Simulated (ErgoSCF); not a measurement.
# HS (SMILES [SH]): UHF/def2-TZVPPD

Aim: the energy change on altering one bond length of HS at UHF/def2-TZVPPD, from 2 runs. 

The calculation is run with ErgoSCF 3.8.

14 further runs of the same task are left out: 6 that didn't finish, 8 set aside as unsound or not needed.

## 1. Starting point

HS: 2 atoms, total charge 0, spin state doublet. SMILES: `[SH]`. The coordinates come from a GFN2-xTB relaxation.

Bond lengths: S1–H2 1.330 Å.

## 2. A single-point energy at UHF/def2-TZVPPD

geom.xyz reads:

```xyz
2
HS
S      0.568010    -0.185670     0.292090
H     -0.568010     0.185670    -0.292090
```

ergo.in reads:

```
set_nthreads("env")
molecule "geom.xyz"
spin_polarization = 1
scf.use_diagonalization = 1
scf.max_number_of_iterations = 120
basis = "def2-TZVPPD"
scf.output_mulliken_pop = 1
tmpdir = "."
run "HF"
```

The basis set def2-TZVPPD is read from a file made from the Basis Set Exchange's data (not shown).

On the command line:

```bash
ergo < ergo.in
```

Output:

```text
INMA ERGO version 3.8
INMA  spin_polarization := 1
INMA  use_diagonalization := 1
INMA  max_number_of_iterations := 120
INMA  basis := def2-TZVPPD
INMA Basis really set to def2-TZVPPD
INMA  output_mulliken_pop := 1
INMA running HF
INMA Running HF
INSC SCF_general constructor, number of basis functions: 68
INSC Min internuclear distance:      2.51390 a.u.  =      1.33030 Angstrom
INSC Max internuclear distance:      2.51390 a.u.  =      1.33030 Angstrom
INSC Euclidean norm of overlap matrix =          4.52352956575  (acc 1.49e-08)
INSC Euclidean norm of invCholFactor after truncation =         25.94290559943
INSC Beginning of SCF cycle 1
INSC nuclearEnergy, energy_2el, energy = 6.364601, 62.889630, -126.166767
INSC Energy   1 =       -126.16676702412
INSC maxabs FDS-SDF (alpha) is     5.49
INSC maxabs FDS-SDF (beta ) is     4.88
INDE E_HOMO =         -3.91773246751
INDE E_LUMO =         -3.42176333290
INDE E_HOMO =         -4.33942533745
INDE E_LUMO =         -3.86678401507
INSC <S2>_exact =   0.750, <S2> =          0.75001242452
INSC Beginning of SCF cycle 2
INSC nuclearEnergy, energy_2el, energy = 6.364601, 232.759595, -371.332936
INSC Energy   2 =       -371.33293559254
INSC maxabs FDS-SDF (alpha) is     1.25
INSC maxabs FDS-SDF (beta ) is     1.65
INSC using DIIS to get combined Fock matrix, number of iters used for DIIS:  2
INDE E_HOMO =          0.01530287636
INDE E_LUMO =          0.05349042036
INDE E_HOMO =          0.02988309983
INDE E_LUMO =          0.02988309983
INSC <S2>_exact =   0.750, <S2> =          1.00691115650
INSC Beginning of SCF cycle 3
INSC nuclearEnergy, energy_2el, energy = 6.364601, 137.043344, -395.870120
INSC Energy   3 =       -395.87011954787  ( diff    -24.537183955331273 )
INSC maxabs FDS-SDF (alpha) is     0.43
INSC maxabs FDS-SDF (beta ) is    0.429
INSC using DIIS to get combined Fock matrix, number of iters used for DIIS:  3
INDE E_HOMO =         -0.70813513305
INDE E_LUMO =         -0.22614830443
INDE E_HOMO =         -0.60766261590
INDE E_LUMO =         -0.52639080907
INSC <S2>_exact =   0.750, <S2> =          0.77418276217
INSC Beginning of SCF cycle 4
INSC nuclearEnergy, energy_2el, energy = 6.364601, 160.213279, -398.027983
INSC Energy   4 =       -398.02798262822  ( diff     -2.157863080349557 )
INSC maxabs FDS-SDF (alpha) is   0.0938
INSC maxabs FDS-SDF (beta ) is   0.0806
INSC using DIIS to get combined Fock matrix, number of iters used for DIIS:  4
INDE E_HOMO =         -0.41422985528
INDE E_LUMO =          0.05179184877
INDE E_HOMO =         -0.36813537507
INDE E_LUMO =         -0.02471877546
INSC <S2>_exact =   0.750, <S2> =          0.76612575328
INSC Beginning of SCF cycle 5
INSC nuclearEnergy, energy_2el, energy = 6.364601, 158.747382, -398.095741
INSC Energy   5 =       -398.09574097537  ( diff     -0.067758347144320 )
INSC maxabs FDS-SDF (alpha) is   0.0162
INSC maxabs FDS-SDF (beta ) is   0.0169
INSC using DIIS to get combined Fock matrix, number of iters used for DIIS:  5
INDE E_HOMO =         -0.41166000874
INDE E_LUMO =          0.06671858461
INDE E_HOMO =         -0.37687759092
INDE E_LUMO =         -0.01016788171
INSC <S2>_exact =   0.750, <S2> =          0.76477216971
INSC Beginning of SCF cycle 6
INSC nuclearEnergy, energy_2el, energy = 6.364601, 158.365542, -398.099085
INSC Energy   6 =       -398.09908538093  ( diff     -0.003344405561791 )
INSC maxabs FDS-SDF (alpha) is  0.00543
INSC maxabs FDS-SDF (beta ) is  0.00422
INSC using DIIS to get combined Fock matrix, number of iters used for DIIS:  6
INDE E_HOMO =         -0.40602984658
INDE E_LUMO =          0.06803496857
INDE E_HOMO =         -0.37819118295
INDE E_LUMO =         -0.00470813049
INSC <S2>_exact =   0.750, <S2> =          0.76461512040
INSC Beginning of SCF cycle 7
INSC nuclearEnergy, energy_2el, energy = 6.364601, 158.307192, -398.099543
INSC Energy   7 =       -398.09954255690  ( diff     -0.000457175968506 )
INSC maxabs FDS-SDF (alpha) is  0.00143
INSC maxabs FDS-SDF (beta ) is  0.00125
INSC using DIIS to get combined Fock matrix, number of iters used for DIIS:  7
INDE E_HOMO =         -0.40259905323
INDE E_LUMO =          0.06860899455
INDE E_HOMO =         -0.37878860074
INDE E_LUMO =         -0.00315806210
INSC <S2>_exact =   0.750, <S2> =          0.76447620453
INSC Beginning of SCF cycle 8
INSC nuclearEnergy, energy_2el, energy = 6.364601, 158.294163, -398.099606
INSC Energy   8 =       -398.09960583648  ( diff     -0.000063279581241 )
INSC maxabs FDS-SDF (alpha) is 0.000602
INSC maxabs FDS-SDF (beta ) is 0.000721
INSC using DIIS to get combined Fock matrix, number of iters used for DIIS:  8
INDE E_HOMO =         -0.40202066439
INDE E_LUMO =          0.06847370759
INDE E_HOMO =         -0.38063018045
INDE E_LUMO =         -0.00353168358
INSC <S2>_exact =   0.750, <S2> =          0.76426438966
INSC Beginning of SCF cycle 9
INSC nuclearEnergy, energy_2el, energy = 6.364601, 158.305343, -398.099620
INSC Energy   9 =       -398.09961982255  ( diff     -0.000013986073498 )
INSC maxabs FDS-SDF (alpha) is 0.000281
INSC maxabs FDS-SDF (beta ) is 0.000236
INSC using DIIS to get combined Fock matrix, number of iters used for DIIS:  9
INDE E_HOMO =         -0.40174931592
INDE E_LUMO =          0.06844221743
INDE E_HOMO =         -0.38065132761
INDE E_LUMO =         -0.00352453873
INSC <S2>_exact =   0.750, <S2> =          0.76419222492
INSC Beginning of SCF cycle 10
INSC nuclearEnergy, energy_2el, energy = 6.364601, 158.301288, -398.099621
INSC Energy  10 =       -398.09962091377  ( diff     -0.000001091222941 )
INSC maxabs FDS-SDF (alpha) is 0.000103
INSC maxabs FDS-SDF (beta ) is 0.000128
INSC using DIIS to get combined Fock matrix, number of iters used for DIIS: 10
INDE E_HOMO =         -0.40177538787
INDE E_LUMO =          0.06846504457
INDE E_HOMO =         -0.38064522818
INDE E_LUMO =         -0.00352038973
INSC <S2>_exact =   0.750, <S2> =          0.76418323776
INSC Beginning of SCF cycle 11
INSC nuclearEnergy, energy_2el, energy = 6.364601, 158.301177, -398.099621
INSC Energy  11 =       -398.09962117864  ( diff     -0.000000264866458 )
INSC maxabs FDS-SDF (alpha) is 3.19e-05
INSC maxabs FDS-SDF (beta ) is 4.45e-05
INSC using DIIS to get combined Fock matrix, number of iters used for DIIS: 10
INDE E_HOMO =         -0.40184928618
INDE E_LUMO =          0.06845568211
INDE E_HOMO =         -0.38061553596
INDE E_LUMO =         -0.00355183733
INSC <S2>_exact =   0.750, <S2> =          0.76419892038
INSC Beginning of SCF cycle 12
INSC nuclearEnergy, energy_2el, energy = 6.364601, 158.301726, -398.099621
INSC Energy  12 =       -398.09962123204  ( diff     -0.000000053396036 )
INSC maxabs FDS-SDF (alpha) is 7.76e-06
INSC maxabs FDS-SDF (beta ) is 7.23e-06
INSC using DIIS to get combined Fock matrix, number of iters used for DIIS: 10
INDE E_HOMO =         -0.40185102710
INDE E_LUMO =          0.06845806732
INDE E_HOMO =         -0.38059566032
INDE E_LUMO =         -0.00354085127
INSC <S2>_exact =   0.750, <S2> =          0.76420865205
INSC Beginning of SCF cycle 13
INSC nuclearEnergy, energy_2el, energy = 6.364601, 158.301652, -398.099621
INSC Energy  13 =       -398.09962123486  ( diff     -0.000000002823640 )
INSC maxabs FDS-SDF (alpha) is 1.99e-06
INSC maxabs FDS-SDF (beta ) is 1.07e-06
INSC using DIIS to get combined Fock matrix, number of iters used for DIIS: 10
INDE E_HOMO =         -0.40185134410
INDE E_LUMO =          0.06845828517
INDE E_HOMO =         -0.38059525550
INDE E_LUMO =         -0.00353975557
INSC <S2>_exact =   0.750, <S2> =          0.76421061367
INSC Beginning of SCF cycle 14
INSC nuclearEnergy, energy_2el, energy = 6.364601, 158.301619, -398.099621
INSC Energy  14 =       -398.09962123499  ( diff     -0.000000000134776 )
INSC maxabs FDS-SDF (alpha) is 5.04e-07
INSC maxabs FDS-SDF (beta ) is 3.21e-07
INSC using DIIS to get combined Fock matrix, number of iters used for DIIS: 10
INDE E_HOMO =         -0.40185116984
INDE E_LUMO =          0.06845835815
INDE E_HOMO =         -0.38059515282
INDE E_LUMO =         -0.00353950331
INSC <S2>_exact =   0.750, <S2> =          0.76421097138
INSC Beginning of SCF cycle 15
INSC nuclearEnergy, energy_2el, energy = 6.364601, 158.301618, -398.099621
INSC Energy  15 =       -398.09962123500  ( diff     -0.000000000006992 )
INSC maxabs FDS-SDF (alpha) is 1.43e-07
INSC maxabs FDS-SDF (beta ) is 9.41e-08
RESC CONVERGED after  15 iterations.
RESC FINAL ENERGY:       -398.09962123500
RESC FINAL <S2> =          0.76421097138
TISC Main SCF loop took     18.24 usr cpu s       0.04 sys cpu s      18.33 wall s
INSC SCF: dipole_moment_x [atomic units] =      -0.28373327
INSC SCF: dipole_moment_y [atomic units] =       0.09274618
INSC SCF: dipole_moment_z [atomic units] =      -0.14590527
INSC Sum of Mulliken charges (electrons):      17.0000000
INSC Mulliken charge of atom 0 =      -0.1680274
INSC Mulliken charge of atom 1 =       0.1680274
INSC Sum of Mulliken atomic charges:      -0.0000000
INSC Mulliken spin density of atom 0 =       1.0655887
INSC Mulliken spin density of atom 1 =      -0.0655887
INSC Sum of Mulliken atomic spin densities:       1.0000000
```

It took 19 s on 1 thread of Intel Xeon Platinum 8488C (Sapphire Rapids), shared host; peak memory 0.26 GiB.

(Part 1 of 2 ends here.)
